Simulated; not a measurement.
# How the smallest direct gap on the k points sampled of fluorite CaF₂ moves with the method

No measured gap is used here.

rVV10 and r²SCAN+rVV10 are each at their own relaxed cell (13.68 and 13.25 Å³/atom), PBE and B3LYP at the measured cell (13.59 Å³/atom).

Task: Put these levels in order of the smallest direct gap on the k points sampled that they give for fluorite CaF₂, smallest first: B3LYP (VWN-RPA form), PBE, rVV10, r²SCAN+rVV10.

Result: rVV10 (7.09 eV), PBE (7.55 eV), r²SCAN+rVV10 (8.24 eV), B3LYP (VWN-RPA form) (9.89 eV)

At these levels the smallest gap is indirect and lower: rVV10 6.83, PBE 7.30, B3LYP (VWN-RPA form) 9.62, r²SCAN+rVV10 7.97 eV. Computed values are for a static lattice.  Values are at the level's own relaxed cell; PBE at the measured cell; B3LYP (VWN-RPA form) at the measured cell. Cutoffs and k meshes differ between the levels. The program's density-functional and Hartree–Fock values are scalar-relativistic unless marked +SOC, with PAW data made under PBE.
